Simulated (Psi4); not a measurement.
# SiH3F (SMILES F[SiH3]): wB97M-V/def2-TZVPP

What is the energy change on altering one bond length of SiH3F at wB97M-V/def2-TZVPP? 

Program for the calculation: Psi4 1.11.

4 further runs of the same task are left out: 4 set aside as unsound or not needed.

### 1 The structure to begin with

SiH3F: 5 atoms, total charge 0, spin state singlet. As SMILES, `F[SiH3]`. The shape is that of a PBE0-D4/def2-TZVP optimisation.

Bond lengths: F1–Si2 1.600 Å, Si2–H3 1.482 Å, Si2–H4 1.482 Å, Si2–H5 1.482 Å. Angles: F1–Si2–H3 108.3°, F1–Si2–H4 108.3°, F1–Si2–H5 108.3°, H3–Si2–H4 110.6°, H3–Si2–H5 110.6°, H4–Si2–H5 110.6°.

### 2 A single-point energy at wB97M-V/def2-TZVPP

File run.py:

```python
import psi4

psi4.set_memory(1600000000)
psi4.set_num_threads(1)
psi4.core.set_output_file('psi4.out', False)

mol = psi4.geometry("""
F     -2.40864492     0.30764741     1.62138501
Si     0.08182514    -0.03647171    -0.05801459
H     -0.69504127    -0.36396125    -2.72819761
H      1.45244350    -2.30149745     0.85340032
H      1.66390385     2.25519916     0.23319220
units bohr
symmetry c1
""")

psi4.set_options({
    'reference': 'rks',
    'puream': True,
    'e_convergence': 1e-09,
    'd_convergence': 1e-08,
    'scf_type': 'pk',
    'dft_radial_points': 99,
    'dft_spherical_points': 590,
})

e, wfn = psi4.energy("wb97m-v/def2-TZVPP", return_wfn=True)
print(f'total energy {e:.8f} hartree = {e * 27.211386:.5f} eV')
```

Command:

```
$ python run.py
```

psi4.out (excerpt; [...] marks lines left out):

```text
[...]
  Running in c1 symmetry.
[...]
  Nuclear repulsion =   63.042807294126760
[...]
  Multiplicity = 1
[...]
  Nalpha       = 13
  Nbeta        = 13
[...]
    Number of basis functions: 115
[...]
   @RKS iter   1:  -391.13954510479016   -5.19446e-01   3.47554e-03 DIIS/ADIIS
[...]
   @RKS iter  10:  -391.18654035697671   -3.63798e-12   2.81806e-09 DIIS
[...]
    Orbital Energies [Eh]
    ---------------------
    Doubly Occupied:
       1A    -66.441849     2A    -24.894742     3A     -5.473969
       4A     -3.789459     5A     -3.786727     6A     -3.786727
       7A     -1.322048     8A     -0.682261     9A     -0.562945
      10A     -0.562914    11A     -0.562912    12A     -0.443297
      13A     -0.443284
[...]
  @RKS Final Energy:  -391.18654035697671
   => Energetics <=
    Nuclear Repulsion Energy =             63.0428072941267601
    One-Electron Energy =                -667.7514085417265051
    Two-Electron Energy =                 237.7531045815659070
    DFT Exchange-Correlation Energy =     -24.3400582249235455
    Empirical Dispersion Energy =           0.0000000000000000
    VV10 Nonlocal Energy =                  0.1090145339806379
    Total Energy =                       -391.1865403569767068
[...]
 Multipole Moments:
 ------------------------------------------------------------------------------------
     Multipole            Electronic (a.u.)      Nuclear  (a.u.)        Total (a.u.)
 ------------------------------------------------------------------------------------
 L = 1.  Multiply by 2.5417464519 to convert [e a0] to [Debye]
 Dipole X            :         -2.8228767            3.2256518            0.4027751
 Dipole Y            :          0.3901982           -0.4457978           -0.0555995
 Dipole Z            :          1.9038074           -2.1753133           -0.2715059
 Magnitude           :                                                    0.4889116
[...]
```

On the terminal:

```text
total energy -391.18654036 hartree = -10644.72795 eV
```

It took 100 s on 1 thread of Intel Xeon at 2.80GHz (Skylake/Cascade Lake), shared host; peak memory 0.85 GiB.

### 3 The distorted shape, same level

File job.dat:

```
memory 1.6 GB

molecule m {
  0 1
  F
  Si 1 R2
  H 2 R3 1 A3
  H 2 R4 1 A4 3 D4
  H 2 R5 4 A5 1 D5

  R2 = 1.59994
  R3 = 3.2599
  A3 = 108.32834
  R4 = 1.48166
  A4 = 108.32999
  D4 = -119.99642
  R5 = 1.481652
  A5 = 110.58883
  D5 = 118.57972
  symmetry c1
  no_reorient
  no_com
}

set {
  basis def2-TZVPP
  puream true
  e_convergence 1e-09
  d_convergence 1e-08
  scf_type pk
  dft_radial_points 99
  dft_spherical_points 590
}

e, wfn = energy("wb97m-v", return_wfn=True)
print_variables()
```

Command:

```
$ psi4 -n 1 job.dat job.out
```

job.out (excerpt; [...] marks lines left out):

```text
[...]
  Running in c1 symmetry.
[...]
  Nuclear repulsion =   59.412047258350711
[...]
  Multiplicity = 1
[...]
  Nalpha       = 13
  Nbeta        = 13
[...]
    Number of basis functions: 115
[...]
   @RKS iter   1:  -390.95047654198731   -5.77960e-01   3.50211e-03 DIIS/ADIIS
[...]
   @RKS iter  11:  -391.00748624738736   -1.78488e-11   6.38950e-09 DIIS
[...]
    Orbital Energies [Eh]
    ---------------------
    Doubly Occupied:
       1A    -66.508586     2A    -24.932007     3A     -5.535315
       4A     -3.851009     5A     -3.849302     6A     -3.846821
       7A     -1.355913     8A     -0.703779     9A     -0.595374
      10A     -0.595238    11A     -0.576833    12A     -0.477071
      13A     -0.308597
[...]
  @RKS Final Energy:  -391.00748624738736
   => Energetics <=
    Nuclear Repulsion Energy =             59.4120472583507109
    One-Electron Energy =                -659.4403685461691111
    Two-Electron Energy =                 233.1172919105358687
    DFT Exchange-Correlation Energy =     -24.2058114804810494
    Empirical Dispersion Energy =           0.0000000000000000
    VV10 Nonlocal Energy =                  0.1093546103761521
    Total Energy =                       -391.0074862473873623
[...]
 Multipole Moments:
 ------------------------------------------------------------------------------------
     Multipole            Electronic (a.u.)      Nuclear  (a.u.)        Total (a.u.)
 ------------------------------------------------------------------------------------
 L = 1.  Multiply by 2.5417464519 to convert [e a0] to [Debye]
 Dipole X            :          0.0000903           -0.0000732            0.0000171
 Dipole Y            :          2.6307544           -1.5181937            1.1125606
 Dipole Z            :         -4.2892970            4.4189456            0.1296486
 Magnitude           :                                                    1.1200893
[...]
```

It took 1.7 min on 1 thread of Intel Xeon at 2.80GHz (Skylake/Cascade Lake), shared host; peak memory 0.85 GiB.

### 4 What came out

Level: wB97M-V/def2-TZVPP.

| quantity | value |
| --- | --- |
| first shape: total energy | -391.18654 Eh |
| first shape: dipole moment | 1.24 D |
| first shape: HOMO energy | -12.06 eV |
| first shape: LUMO energy | 1.59 eV |
| first shape: HOMO–LUMO gap | 13.65 eV |
| distorted shape: total energy | -391.00749 Eh |
| distorted shape: dipole moment | 2.85 D |
| distorted shape: HOMO energy | -8.40 eV |
| distorted shape: LUMO energy | -2.17 eV |
| distorted shape: HOMO–LUMO gap | 6.22 eV |
| energy change with the Si2–H3 bond stretched from 1.482 to 3.260 Å | 4.872 eV |

In words: With the Si2–H3 bond stretched from 1.482 to 3.260 Å the energy rises by 4.87 eV (112 kcal/mol). The first shape isn't relaxed at this level, so the change isn't measured from a minimum. A restricted reference can't describe the breaking bond well at this length.
